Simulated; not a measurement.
`FC=C(F)F` + H₂ → `C=C(F)F` + H–F at 400 K and 1 bar (hydrogenolysis of a C–F bond).

Program: an electronic-structure code. Geometries: PBE0-D4/def2-TZVP. ΔE: electronic, gas phase. CBS: MP2 limit from def2 TZ/QZ plus the TZ coupled-cluster correction, frozen cores. This one scheme is used for every species.

```
   species  CCSD(T)/CBS energy (Eh)  H − E (kJ/mol)  S (J/(mol·K))
`FC=C(F)F`               -376.01861            99.6          313.2
        H₂                 -1.17544            38.0          139.0
 `C=C(F)F`               -276.85281           115.7          283.4
       H–F               -100.39570            36.5          182.2
```

H − E and S are ideal-gas, rigid-rotor, harmonic terms from PBE0-D4/def2-TZVP. For small species the MP2-based limit differs from directly extrapolated CCSD(T) by up to some mEh (0.8 for H₂); such offsets cancel only in part. 1 Eh = 2625.50 kJ/mol, R = 8.31446 J/(mol·K).

Problem. By hand: ΔE, ΔH, ΔS and ΔG.

Solution. ΔE = (-276.85281) + (-100.39570) − (-376.01861) − (-1.17544) = -0.05446 Eh = -143.0 kJ/mol. Δ(H − E) = 115.7 + 36.5 − 99.6 − 38.0 = 14.6, so ΔH = -128.4 kJ/mol. ΔS = 283.4 + 182.2 − 313.2 − 139.0 = 13.4 J/(mol·K). ΔG = -128.4 − 400 × (13.4)/1000 = -133.8 kJ/mol.

Problem. By hand: the equilibrium constant, and the temperature at which ΔG would vanish if ΔH and ΔS stayed fixed.

Solution. log₁₀ K = −ΔG/(RT ln 10) = 17.5. ΔH and −TΔS have one sign here, so there is no such temperature.

The number of gas molecules stays the same, so ΔS is small and ΔH decides. A doubt of 5 kJ/mol in ΔE shifts log₁₀ K by 0.7 here. These are equilibria of isolated gas molecules and say nothing of rates. Largest T1 diagnostic: 0.013 (customary marks: 0.02 for closed shells, 0.045 for open ones).

Wall times of runs on species here (2 to 6 atoms): PBE0-D4/def2-TZVP relaxation (4 runs), 0.15 to 19 s each; PBE0-D4/def2-TZVP vibrational analysis (4 runs), 0.15 to 80 s each. They ran on 2 threads (processor not recorded). The program was a development build.
